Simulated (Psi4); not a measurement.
# BH2F (SMILES BF) at M06-2X/6-311+G(d,p) (sweep point 6)

Aim: the vertical ionisation energy of BH2F at M06-2X/6-311+G** (sweep point 6), from 2 runs. 

Program for the calculation: Psi4 1.11.

4 further runs of the same task are left out: 4 set aside as unsound or not needed.

**1. The molecule**

BH2F: 4 atoms, total charge 0, spin state singlet. As SMILES, `BF`. The shape is that of a PBE0-D4/def2-TZVP optimisation.

Bond lengths: B1–F2 1.317 Å, B1–H3 1.197 Å, B1–H4 1.198 Å. Angles: F2–B1–H3 117.8°, F2–B1–H4 117.8°, H3–B1–H4 124.4°.

**2. The energy at M06-2X/6-311+G(d,p) (sweep point 6)**

Input file input.inp:

```
memory 1600 mb

molecule mol {
  0 1
  B     -0.027300    -0.004000    -0.030800
  F      1.061200    -0.296700     0.649900
  H     -1.012500    -0.649100     0.186200
  H      0.034200     0.889600    -0.825600
  symmetry c1
}

set reference rks
set puream true
set scf_type pk
set dft_radial_points 99
set dft_spherical_points 590

e_tot, wfn = energy('m06-2x/6-311+G**', return_wfn=True)
print_variables()
```

The run is started by

```sh
$ psi4 input.inp input.out -n 1
```

input.out:

```text
[...]
  Running in c1 symmetry.
[...]
  Nuclear repulsion =   27.175758468175218
[...]
  Multiplicity = 1
[...]
  Nalpha       = 8
  Nbeta        = 8
[...]
    Number of basis functions: 56
[...]
   @RKS iter   1:  -125.88438898856370   -6.13824e-01   5.30451e-03 DIIS/ADIIS
[...]
   @RKS iter   7:  -125.91478220518540   -4.10297e-09   1.85421e-07 DIIS
[...]
    Orbital Energies [Eh]
    ---------------------
    Doubly Occupied:
       1A    -25.258329     2A     -7.110673     3A     -1.370098
       4A     -0.666228     5A     -0.581465     6A     -0.559427
       7A     -0.525292     8A     -0.398164
[...]
  @RKS Final Energy:  -125.91478220518540
   => Energetics <=
    Nuclear Repulsion Energy =             27.1757584681752178
    One-Electron Energy =                -227.2140722291143220
    Two-Electron Energy =                  81.4371765330401587
    DFT Exchange-Correlation Energy =      -7.3136449772864625
    Empirical Dispersion Energy =           0.0000000000000000
    VV10 Nonlocal Energy =                  0.0000000000000000
    Total Energy =                       -125.9147822051854035
[...]
 Multipole Moments:
 ------------------------------------------------------------------------------------
     Multipole            Electronic (a.u.)      Nuclear  (a.u.)        Total (a.u.)
 ------------------------------------------------------------------------------------
 L = 1.  Multiply by 2.5417464519 to convert [e a0] to [Debye]
 Dipole X            :          1.5783908           -1.8791707           -0.3007799
 Dipole Y            :         -0.4246061            0.5054210            0.0808150
 Dipole Z            :          0.9872801           -1.1752995           -0.1880194
 Magnitude           :                                                    0.3638006
[...]
```

Wall time 8.7 s (1 thread of Intel Xeon Platinum 8375C at 2.90GHz (Ice Lake), shared host); peak memory 1.1 GiB.

**3. The doublet cation, same level**

Input file bfh2.in:

```
memory 1600 MB

molecule {
  1 2
  B     -0.027300    -0.004000    -0.030800
  F      1.061200    -0.296700     0.649900
  H     -1.012500    -0.649100     0.186200
  H      0.034200     0.889600    -0.825600
  units angstrom
  symmetry c1
}

set basis 6-311+G**
set reference uks
set puream true
set scf_type pk
set dft_radial_points 99
set dft_spherical_points 590
set maxiter 100

e_tot, wfn = energy("m06-2x", return_wfn=True)
```

The run is started by

```sh
$ psi4 bfh2.in bfh2.out -n 1
```

bfh2.out:

```text
[...]
  Running in c1 symmetry.
[...]
  Nuclear repulsion =   27.175758468175218
[...]
  Multiplicity = 2
[...]
  Nalpha       = 8
  Nbeta        = 7
[...]
    Number of basis functions: 56
[...]
   @UKS iter   1:  -125.43152415655574   -1.60959e-01   3.35286e-03 ADIIS/DIIS
[...]
   @UKS iter   9:  -125.44843605150142   -8.64003e-09   3.03043e-07 DIIS
[...]
   @S^2 Observed:                7.586664250E-01
[...]
    Orbital Energies [Eh]
    ---------------------
    Alpha Occupied:
       1A    -25.631108     2A     -7.487886     3A     -1.723036
       4A     -1.014105     5A     -0.947311     6A     -0.898757
       7A     -0.897576     8A     -0.785947
    Alpha Virtual:
       9A     -0.313793    10A     -0.170694    11A     -0.152483
      12A     -0.127960    13A     -0.108266    14A     -0.106653
      15A     -0.040685    16A     -0.039634    17A      0.056819
      18A      0.074167    19A      0.081217    20A      0.122159
      21A      0.153178    22A      0.169507    23A      0.206628
      24A      0.242921    25A      0.272503    26A      0.282276
[...]
  @UKS Final Energy:  -125.44843605150142
   => Energetics <=
    Nuclear Repulsion Energy =             27.1757584681752178
    One-Electron Energy =                -221.6068730537589886
    Two-Electron Energy =                  76.1061779816819381
    DFT Exchange-Correlation Energy =      -7.1234994475995812
    Empirical Dispersion Energy =           0.0000000000000000
    VV10 Nonlocal Energy =                  0.0000000000000000
    Total Energy =                       -125.4484360515014174
[...]
 Multipole Moments:
 ------------------------------------------------------------------------------------
     Multipole            Electronic (a.u.)      Nuclear  (a.u.)        Total (a.u.)
 ------------------------------------------------------------------------------------
 L = 1.  Multiply by 2.5417464519 to convert [e a0] to [Debye]
 Dipole X            :          0.4144261           -1.8791707           -1.4647446
 Dipole Y            :         -0.1114143            0.5054210            0.3940067
 Dipole Z            :          0.2591858           -1.1752995           -0.9161137
 Magnitude           :                                                    1.7719995
[...]
```

It took 16 s on 1 thread of Intel Xeon Platinum 8375C at 2.90GHz (Ice Lake), shared host; peak memory 1.1 GiB.

**4. Summary of results**

Level: M06-2X/6-311+G** (sweep point 6).

| quantity | value |
| --- | --- |
| singlet BH2F: total energy | -125.91478 Eh |
| singlet BH2F: dipole moment | 0.92 D |
| singlet BH2F: HOMO energy | -10.83 eV |
| singlet BH2F: LUMO energy | -0.42 eV |
| singlet BH2F: HOMO–LUMO gap | 10.41 eV |
| doublet cation: total energy | -125.44844 Eh |
| doublet cation: HOMO energy (highest over α and β) | -21.39 eV |
| doublet cation: LUMO energy (lowest over α and β) | -14.60 eV |
| doublet cation: ⟨S²⟩ | 0.759 |
| vertical ionisation energy (to the doublet cation) | 12.690 eV |

What this shows: The vertical ionisation energy comes to 12.69 eV (293 kcal/mol). −ε(HOMO) before ionisation, 10.83 eV, is 1.86 eV below this ionisation energy.
